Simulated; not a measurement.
# ClH₆NSi (built from SMILES Cl.N[SiH3]): a barrier at many levels of theory

How high is the barrier of this step (Si1–Cl7 formed, N2–H6 formed, Si1–N2 broken, H6–Cl7 broken), and how far do cheaper methods land from CCSD(T)?

Method: single points in def2-TZVPP on PBE0-D4/def2-TZVP structures; program: unnamed code, Gaussian basis.

Levels: SPW92, PBE-D4, BLYP-D4, r2SCAN-D4, B97M-V, PBE0-D4, B3LYP-D4, r2SCAN0-D4, BHLYP-D4, CAM-B3LYP-D4, wB97X-V, wB97M-V, B2PLYP, PBE-QIDH, RPA on PBE, Hartree-Fock, MP2, CCSD, CCSD(T). The reference is CCSD(T) at the basis limit, from triple and quadruple zeta. Zero-point energies come from PBE0-D4 vibrations.

Cores are frozen in the correlated methods. B3LYP uses VWN-RPA correlation. B2PLYP carries no dispersion term here.

80 further runs of the same task are left out: 80 set aside as unsound or not needed.

### 1 Start, saddle and end, as given

Charge 0, multiplicity 1. The folders r, ts and p hold the start, the saddle and the end; their coordinates stand in the first inputs.

```
   pair  r (Å)  ts (Å)  p (Å)
Si1–Cl7  3.991   2.791  2.065
  N2–H6  1.748   1.085  1.013
 Si1–N2  1.752   1.863  3.002
 H6–Cl7  1.334   1.854  3.298
```

### 2 SPW92/def2-TZVPP

The input, r/in.yaml:

```yaml
crystal:
  periodic: [false, false, false]
  atoms:
    - {symbol: Si, position_ang: [-0.377982, -0.416275, -1.015093]}
    - {symbol: N, position_ang: [-0.009675, -0.391273, 0.697429]}
    - {symbol: H, position_ang: [-1.333241, 0.687470, -1.266226]}
    - {symbol: H, position_ang: [0.899445, -0.201107, -1.733237]}
    - {symbol: H, position_ang: [-0.983441, -1.696648, -1.473238]}
    - {symbol: H, position_ang: [0.689629, 1.163454, 1.084136]}
    - {symbol: Cl, position_ang: [1.222715, 2.351915, 1.373685]}
    - {symbol: H, position_ang: [0.695541, -1.046799, 1.009487]}
    - {symbol: H, position_ang: [-0.803090, -0.450737, 1.323058]}
basis:
  gaussian: {orbitals: def2-TZVPP}
hamiltonian: {xc: lda}
```

The input, ts/in.yaml:

```yaml
crystal:
  periodic: [false, false, false]
  atoms:
    - {symbol: Si, position_ang: [-0.215016, -0.060197, -0.909895]}
    - {symbol: N, position_ang: [0.023049, -0.419164, 0.902530]}
    - {symbol: H, position_ang: [-1.267499, 0.944866, -1.111807]}
    - {symbol: H, position_ang: [1.078015, 0.012797, -1.603789]}
    - {symbol: H, position_ang: [-0.819365, -1.379987, -1.290651]}
    - {symbol: H, position_ang: [0.460763, 0.537705, 1.166479]}
    - {symbol: Cl, position_ang: [0.928208, 2.143353, 0.365800]}
    - {symbol: H, position_ang: [0.658663, -1.191072, 1.082154]}
    - {symbol: H, position_ang: [-0.846918, -0.588300, 1.399178]}
basis:
  gaussian: {orbitals: def2-TZVPP}
hamiltonian: {xc: lda}
```

The input, p/in.yaml:

```yaml
crystal:
  periodic: [false, false, false]
  atoms:
    - {symbol: Si, position_ang: [-0.384840, 0.520676, -1.299553]}
    - {symbol: N, position_ang: [0.431540, -0.746143, 1.297068]}
    - {symbol: H, position_ang: [-0.786203, 1.105237, -2.607046]}
    - {symbol: H, position_ang: [0.988054, -0.008579, -1.426760]}
    - {symbol: H, position_ang: [-1.380425, -0.502214, -0.920529]}
    - {symbol: H, position_ang: [1.253510, -0.236623, 1.597666]}
    - {symbol: Cl, position_ang: [-0.435470, 2.112777, 0.015266]}
    - {symbol: H, position_ang: [0.627945, -1.733901, 1.403182]}
    - {symbol: H, position_ang: [-0.314210, -0.511229, 1.940706]}
basis:
  gaussian: {orbitals: def2-TZVPP}
hamiltonian: {xc: lda}
```

The same command starts each run, in its folder.

Started as:

```console
$ dft run in.yaml --threads 2 --pin off --events-out ev --progress --plain --max-ram 4352MiB
```

Further steps of the session: PBE-D4/def2-TZVPP; BLYP-D4/def2-TZVPP; r2SCAN-D4/def2-TZVPP; B97M-V/def2-TZVPP; PBE0-D4/def2-TZVPP; B3LYP-D4/def2-TZVPP; r2SCAN0-D4/def2-TZVPP; BHLYP-D4/def2-TZVPP; CAM-B3LYP-D4/def2-TZVPP; wB97X-V/def2-TZVPP; wB97M-V/def2-TZVPP; B2PLYP/def2-TZVPP; PBE-QIDH/def2-TZVPP; RPA on PBE/def2-TZVPP; CCSD(T)/def2-TZVPP; MP2/def2-QZVPP; Vibrations of the start structure; Vibrations of the end structure.

What does the calculation give? Wanted: barrier, CCSD(T)/CBS; reverse barrier, CCSD(T)/CBS; step energy, CCSD(T)/CBS; barrier with zero-point energy; step energy with zero-point energy; imaginary mode at the saddle; largest T1 diagnostic.

The runs gave:

| quantity | value |
| --- | --- |
| barrier, CCSD(T)/CBS | 30.3 kJ/mol |
| reverse barrier, CCSD(T)/CBS | 68.7 kJ/mol |
| step energy, CCSD(T)/CBS | -38.4 kJ/mol |
| barrier with zero-point energy | 39.3 kJ/mol |
| step energy with zero-point energy | -31.8 kJ/mol |
| imaginary mode at the saddle | 131i cm⁻¹ |
| largest T1 diagnostic | 0.010 |

What this shows: Among the functionals PBE-QIDH lands nearest to CCSD(T)/CBS (-1.1 kJ/mol) and SPW92 farthest (-17.5 kJ/mol). By rung, the mean size of the error is: LDA 17.5, GGA 4.3, meta-GGA 3.5, hybrid 3.5, range-separated hybrid 2.8, double hybrid 3.9 kJ/mol. PBE-D4 gives a barrier 4.4 kJ/mol too low, outside chemical accuracy (1 kcal/mol, 4.2 kJ/mol). Hartree-Fock, with no correlation, is off by +14.1 kJ/mol. Zero-point motion raises the barrier by 9.0 kJ/mol.

Cost: 136 of the runs behind this (inputs of 2 to 9 atoms) took 0.15 s to 1.7 min of wall time each (median 2.4 s), on 2 threads of Arm Neoverse V1. For example: BLYP-D4/def2-TZVPP (7 runs, 2 to 9 atoms), 0.2 to 3.7 s each; B3LYP-D4/def2-TZVPP (7 runs, 2 to 9 atoms), 0.25 to 3.4 s each; r2SCAN-D4/def2-TZVPP (7 runs, 2 to 9 atoms), 0.6 to 4.9 s each; wB97X-V/def2-TZVPP (7 runs, 2 to 9 atoms), 0.65 to 9.5 s each; CCSD(T)/def2-TZVPP (7 runs, 2 to 9 atoms), 0.3 to 61 s each; PBE0-D4/def2-TZVP (2 runs, 9 atoms), 40 s to 1.7 min each. The times give a sense of scale, and aren't a controlled comparison. The hosts were shared with other jobs. The program was a development build.
